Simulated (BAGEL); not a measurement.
**HF/3-21G (density fitting with qzvpp-jkfit) run of C2H4FNO (SMILES NC1(F)CO1)**

Aim: the energy change on altering one bond length of C2H4FNO at HF/3-21G (density fitting with qzvpp-jkfit), from 2 runs. 

The results are computed with BAGEL 1.2.2.

## (1) The system as given

C2H4FNO: 9 atoms, total charge 0, spin state singlet. As SMILES, `NC1(F)CO1`. The coordinates come from a PBE0-D4/def2-TZVP relaxation. This is one conformer, not always the lowest.

Bond lengths: N1–C2 1.403 Å, C2–F3 1.355 Å, C2–C4 1.459 Å, C2–O5 1.368 Å, C4–O5 1.451 Å, N1–H6 1.010 Å, N1–H7 1.009 Å, C4–H8 1.087 Å, C4–H9 1.086 Å. Some angles: N1–C2–F3 109.3°, N1–C2–C4 129.1°, N1–C2–O5 116.5°, F3–C2–C4 116.3°, F3–C2–O5 115.5°, C4–C2–O5 61.7°, C2–C4–O5 56.1°, C2–O5–C4 62.3°, C2–N1–H6 112.2°, C2–N1–H7 111.3°.

## (2) The energy at HF/3-21G (density fitting with qzvpp-jkfit)

hf.json

```json
{ "bagel": [

{
  "title": "molecule",
  "basis": "3-21g",
  "df_basis": "qzvpp-jkfit",
  "angstrom": true,
  "geometry": [
    { "atom": "N", "xyz": [   -0.275500,    1.234500,    0.644100 ] },
    { "atom": "C", "xyz": [    0.424000,    0.227000,   -0.036500 ] },
    { "atom": "F", "xyz": [    1.739500,    0.303100,    0.279000 ] },
    { "atom": "C", "xyz": [   -0.054500,   -1.069100,   -0.506300 ] },
    { "atom": "O", "xyz": [    0.144700,    0.081800,   -1.367600 ] },
    { "atom": "H", "xyz": [   -0.209800,    1.133000,    1.647300 ] },
    { "atom": "H", "xyz": [   -1.240500,    1.274000,    0.351000 ] },
    { "atom": "H", "xyz": [   -1.093500,   -1.353900,   -0.363500 ] },
    { "atom": "H", "xyz": [    0.653900,   -1.876800,   -0.664800 ] }
  ]
},
{ "title": "hf" },
{ "title": "print", "file": "orbitals.molden", "orbitals": true }

]}
```

On the command line:

```console
$ BAGEL_NUM_THREADS=1 BAGEL hf.json > hf.out
```

The program printed:

```text
* using 1 threads per process

  ===============================================================
  ===============================================================

  *** Geometry ***

  { "atom" : "N", "xyz" : [     -0.520620,      2.332867,      1.217173 ] },
  { "atom" : "C", "xyz" : [      0.801244,      0.428968,     -0.068975 ] },
  { "atom" : "F", "xyz" : [      3.287179,      0.572776,      0.527234 ] },
  { "atom" : "C", "xyz" : [     -0.102990,     -2.020306,     -0.956768 ] },
  { "atom" : "O", "xyz" : [      0.273443,      0.154580,     -2.584389 ] },
  { "atom" : "H", "xyz" : [     -0.396465,      2.141060,      3.112946 ] },
  { "atom" : "H", "xyz" : [     -2.344205,      2.407511,      0.663294 ] },
  { "atom" : "H", "xyz" : [     -2.066416,     -2.558500,     -0.686915 ] },
  { "atom" : "H", "xyz" : [      1.235692,     -3.546638,     -1.256290 ] },

  Number of auxiliary basis functions:      453

  Since a DF basis is specified, we compute 2- and 3-index integrals:
    o Being stored without compression. Storage requirement is 0.010 GB

  Number of basis functions:       53
  Number of electrons      :       40

    * METHOD: MOLECULE                             0.15

  *** RHF ***

  === Nuclear Repulsion ===
   189.1234960813

      * DIIS with orbital gradients will be used.

  === RHF iteration (3-21g) ===
      0       -304.87713002          0.02804243           0.03
      1       -305.00524159          0.01605340           0.03
      2       -305.04949010          0.00189523           0.03
      3       -305.05073500          0.00077622           0.03
      4       -305.05089671          0.00017554           0.03
      5       -305.05091533          0.00005508           0.03
      6       -305.05091666          0.00002357           0.03
      7       -305.05091689          0.00000512           0.03
      8       -305.05091690          0.00000245           0.03
      9       -305.05091690          0.00000097           0.03
     10       -305.05091690          0.00000042           0.03
     11       -305.05091690          0.00000015           0.03
     12       -305.05091690          0.00000005           0.03
     13       -305.05091690          0.00000002           0.03
     14       -305.05091690          0.00000001           0.03
    * SCF iteration converged.

    * Permanent dipole moment:
           (    1.097927,     0.882332,    -1.010235) a.u.

    * METHOD: HF                                   0.53

    * METHOD: PRINT                                0.01

  ===============================================================
```

Run time: 0.81 s. Hardware: 1 thread of Arm Neoverse V1, shared host.

## (3) The distorted shape, same level

calc.json

```json
{ "bagel" : [

{
  "title" : "molecule",
  "basis" : "3-21g",
  "df_basis" : "qzvpp-jkfit",
  "angstrom" : true,
  "geometry" : [
    { "atom" : "N", "xyz" : [       0.971254,       1.576247,       0.472746 ] },
    { "atom" : "C", "xyz" : [       1.670754,       0.568747,      -0.207854 ] },
    { "atom" : "F", "xyz" : [       2.986254,       0.644847,       0.107646 ] },
    { "atom" : "C", "xyz" : [       1.192254,      -0.727353,      -0.677654 ] },
    { "atom" : "O", "xyz" : [       1.391454,       0.423547,      -1.538954 ] },
    { "atom" : "H", "xyz" : [       1.036954,       1.474747,       1.475946 ] },
    { "atom" : "H", "xyz" : [       0.006254,       1.615747,       0.179646 ] },
    { "atom" : "H", "xyz" : [      -1.093500,      -1.353900,      -0.363500 ] },
    { "atom" : "H", "xyz" : [       1.900654,      -1.535053,      -0.836154 ] }
  ]
},

{
  "title" : "hf"
},

{
  "title" : "print",
  "file" : "orbitals.molden",
  "orbitals" : true
}

]}
```

On the command line:

```console
$ BAGEL_NUM_THREADS=1 BAGEL calc.json > calc.out
```

The program printed:

```text
* using 1 threads per process

  ===============================================================
  ===============================================================

  *** Geometry ***

  { "atom" : "N", "xyz" : [      1.835404,      2.978675,      0.893360 ] },
  { "atom" : "C", "xyz" : [      3.157267,      1.074776,     -0.392787 ] },
  { "atom" : "F", "xyz" : [      5.643202,      1.218584,      0.203421 ] },
  { "atom" : "C", "xyz" : [      2.253034,     -1.374498,     -1.280580 ] },
  { "atom" : "O", "xyz" : [      2.629467,      0.800388,     -2.908202 ] },
  { "atom" : "H", "xyz" : [      1.959559,      2.786868,      2.789134 ] },
  { "atom" : "H", "xyz" : [      0.011818,      3.053319,      0.339482 ] },
  { "atom" : "H", "xyz" : [     -2.066416,     -2.558500,     -0.686915 ] },
  { "atom" : "H", "xyz" : [      3.591716,     -2.900830,     -1.580102 ] },

  Number of auxiliary basis functions:      453

  Since a DF basis is specified, we compute 2- and 3-index integrals:
    o Being stored without compression. Storage requirement is 0.010 GB

  Number of basis functions:       53
  Number of electrons      :       40

    * METHOD: MOLECULE                             0.16

  *** RHF ***

  === Nuclear Repulsion ===
   185.5362951829

      * DIIS with orbital gradients will be used.

  === RHF iteration (3-21g) ===
      0       -304.65055387          0.02805219           0.03
      1       -304.77635717          0.01710633           0.03
      2       -304.82668030          0.00257744           0.03
      3       -304.82879850          0.00125561           0.03
      4       -304.82931950          0.00032831           0.03
      5       -304.82940250          0.00011294           0.03
      6       -304.82940949          0.00005738           0.03
      7       -304.82941121          0.00001330           0.03
      8       -304.82941132          0.00000531           0.03
      9       -304.82941134          0.00000263           0.03
     10       -304.82941134          0.00000092           0.03
     11       -304.82941134          0.00000047           0.03
     12       -304.82941134          0.00000016           0.03
     13       -304.82941134          0.00000006           0.03
     14       -304.82941134          0.00000003           0.03
     15       -304.82941134          0.00000001           0.03
    * SCF iteration converged.

    * Permanent dipole moment:
           (    0.545155,     0.602336,    -0.913844) a.u.

    * METHOD: HF                                   0.57

    * METHOD: PRINT                                0.01

  ===============================================================
```

Wall time 0.87 s (1 thread of Arm Neoverse V1, shared host).

## (4) Outcome

Level: HF/3-21G (density fitting with qzvpp-jkfit).

| quantity | value |
| --- | --- |
| first shape: total energy | -305.05092 Eh |
| first shape: dipole moment | 4.41 D |
| first shape: HOMO energy | -10.98 eV |
| first shape: LUMO energy | 6.95 eV |
| first shape: HOMO–LUMO gap | 17.92 eV |
| distorted shape: total energy | -304.82941 Eh |
| distorted shape: dipole moment | 3.11 D |
| distorted shape: HOMO energy | -9.65 eV |
| distorted shape: LUMO energy | -0.13 eV |
| distorted shape: HOMO–LUMO gap | 9.52 eV |
| energy change with the C4–H8 bond stretched from 1.087 to 2.391 Å | 6.027 eV |

What this shows: One bond (distorted shape) is far stretched, which a spin-restricted single reference describes badly; a broken-symmetry solution may lie lower. With the C4–H8 bond stretched from 1.087 to 2.391 Å the energy rises by 6.03 eV (139 kcal/mol). The first shape isn't relaxed at this level, so the change isn't measured from a minimum. A restricted reference can't describe the breaking bond well at this length.
